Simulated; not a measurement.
Spin states of methane, started from a rough parent molecule geometry. Each multiplicity (1, 3) was relaxed separately, from its own r2SCANh/def2-TZVP geometry; that of the singlet:

```xyz
5

C      0.0000     0.0000     0.0000
H     -0.7277    -0.2788    -0.7582
H      0.1267     1.0799     0.0010
H     -0.3514    -0.3245     0.9764
H      0.9524    -0.4765    -0.2192
```

Charge 0. Energies are electronic, without zero-point terms. Runs at multiplicity 5 are not shown (unconverged, doubtful or too high), so this orders the listed states alone. The multiplicity alone is fixed; the spatial state is the one that the search reached.

Results with frozen-core CCSD(T)/def2-TZVP (restricted for the singlet, unrestricted otherwise):

| state | ΔE (kcal/mol) | <S²> of the reference | point group | bonding | Hessian |
|---|---|---|---|---|---|
| singlet | 0.0 | 0.00 | Td | same bonds | minimum |
| triplet | 109.4 | 2.01 | C1 | separated CH3 + H (closest contact H···H 4.7 Å), [CH3].[H] | very flat minimum (lowest mode 10 cm⁻¹; its symmetry is not resolved) |

- singlet: Bond lengths (Å): C1–H2 1.091, C1–H3 1.091, C1–H4 1.091, C1–H5 1.091; angles (°): H2–C1–H3 109.5, H2–C1–H4 109.5, H2–C1–H5 109.5, H3–C1–H4 109.5, H3–C1–H5 109.5, H4–C1–H5 109.5.
- triplet: Bond lengths (Å): C1–H2 1.081, C1–H3 1.081, C1–H4 1.081; angles (°): H2–C1–H3 120.0, H2–C1–H4 120.0, H3–C1–H4 120.0; closest contact between the pieces: H2···H5 4.72.

triplet: Which piece holds the spin is not read from the run.
triplet: Distances between the pieces and their soft modes are only loosely converged.
